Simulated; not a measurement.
The input, for the program:

```yaml
crystal:
  periodic: [false, false, false]
  atoms:
    - {symbol: Si, position_ang: [-0.880072, 0.000000, 0.000000]}
    - {symbol: H, position_ang: [-1.374944, 1.399708, 0.000000]}
    - {symbol: H, position_ang: [-1.374943, -0.699854, 1.212183]}
    - {symbol: H, position_ang: [-1.374944, -0.699854, -1.212183]}
    - {symbol: H, position_ang: [0.952928, 0.000000, 0.000000]}
    - {symbol: N, position_ang: [1.992928, 0.000000, 0.000000]}
basis:
  gaussian: {orbitals: 6-31G}
magnetization: {spin_polarized: false, initial_magnetization: 3}
hamiltonian: {pseudopotentials: {relativity: scalar}}
correlation: {method: mp2, electrons: outside_noble_gas}
accuracy: high
scf: {lower_state_search: light}
output: {forces: true}
```

```sh
$ dft run in.yaml --threads 1 --pin off --events-out ev --progress --plain --max-ram 2393MiB
```

Output:

```
718 factors; integrals over basis functions are off by at most 3.5e-9 eV
mean field evaluation 1: about -9415.5271 eV, gradient 1.1e1 eV
mean field evaluation 2: about -9415.5791 eV, gradient 1.1e1 eV
mean field evaluation 4: about -9416.3862 eV, gradient 1.5e0 eV
mean field evaluation 8: about -9416.4157 eV, gradient 7.0e-4 eV
mean field evaluation 16: about -9416.4157 eV, gradient 2.7e-8 eV
mean field -9416.41566318 eV, -346.0468929459 hartree, gradient 2.7e-8 eV, S^2 3.750000; 0 other end points of the search recorded, 0 dependent functions left out
6 core orbitals not correlated: weight in the atoms' cores, before any rotation towards them, 1.000 or more for the frozen orbitals, at most 0.000 for the correlated occupied ones
reference -9416.41566318 eV, -346.0468929459 hartree; 8, 5 occupied and 16, 19 virtual orbitals, 718 factors
second order -3.02850156 eV of doubles, -0.13520595 eV of singles
the calculation of the forces begins
Total energy: -9419.57937069 eV, -346.1631570527 hartree
Relativity: scalar
Atom 0 at    -0.880072     0.000000     0.000000 Å, force    -1.459593    -0.000001     0.000000 eV/Å
Atom 1 at    -1.374944     1.399708     0.000000 Å, force    -0.067183     0.414279     0.000000 eV/Å
Atom 2 at    -1.374943    -0.699854     1.212183 Å, force    -0.067183    -0.207139     0.358774 eV/Å
Atom 3 at    -1.374944    -0.699854    -1.212183 Å, force    -0.067183    -0.207139    -0.358774 eV/Å
Atom 4 at     0.952928     0.000000     0.000000 Å, force    -1.581226     0.000000     0.000000 eV/Å
Atom 5 at     1.992928     0.000000     0.000000 Å, force     3.242368    -0.000000    -0.000000 eV/Å
Dipole moment:    -0.242466    -0.000000     0.000000 e Å
```

Forces (eV/Å):
```
Si  -1.460  0.000  0.000
H   -0.067  0.414  0.000
H   -0.067 -0.207  0.359
H   -0.067 -0.207 -0.359
H   -1.581  0.000  0.000
N    3.242  0.000  0.000
```

Ran on 1 thread of Arm Neoverse V2, shared host: 0.81 s wall, 0.18 GiB peak host memory.
